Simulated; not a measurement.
Input (CCSD(T)/cc-pVQZ):

Input:
```yaml
crystal:
  periodic: [false, false, false]
  atoms:
    - {symbol: Cl, position_ang: [0.00000000, 0.00000000, 0.00000000]}
basis:
  gaussian:
    orbitals: cc-pVQZ
total_charge: -1
magnetization: {spin_polarized: false}
correlation: {method: ccsd_t, electrons: outside_noble_gas}
scf: {lower_state_search: full}
```

End of the output:

```
Functional definition: HF
integrals: 0.02 GiB planned
354 factors; integrals over basis functions are off by at most 2.1e-4 eV
mean field: 0.08 GiB planned
mean field evaluation 1: about -12505.3802 eV, gradient 1.1e1 eV
mean field evaluation 2: about -12505.3850 eV, gradient 1.1e1 eV
mean field evaluation 4: about -12505.6122 eV, gradient 2.0e-1 eV
mean field evaluation 8: about -12505.6125 eV, gradient 1.8e-4 eV
mean field -12505.61248490 eV, -459.5727822116 hartree, gradient 2.9e-6 eV, S^2 0.000000; 0 other end points of the search recorded, 0 dependent functions left out
5 core orbitals not correlated
reference -12505.61248490 eV, -459.5727822116 hartree; 4, 4 occupied and 50, 50 virtual orbitals, 354 factors
second order -6.01282912 eV of doubles, -0.00000000 eV of singles
coupled cluster: 0.08 GiB planned
cycle   1  -6.31991569 eV  change   -3.1e-1 eV  update   3.3e-2
cycle   2  -6.42840456 eV  change   -1.1e-1 eV  update   8.4e-3
cycle   3  -6.43149458 eV  change   -3.1e-3 eV  update   1.5e-3
cycle   4  -6.43163610 eV  change   -1.4e-4 eV  update   3.4e-4
cycle   5  -6.43158686 eV  change    4.9e-5 eV  update   4.2e-5
cycle   6  -6.43159334 eV  change   -6.5e-6 eV  update   8.8e-6
perturbative correction -0.26907867 eV, -0.0098884588 hartree
Total energy: -12512.31315692 eV, -459.8190273663 hartree
```
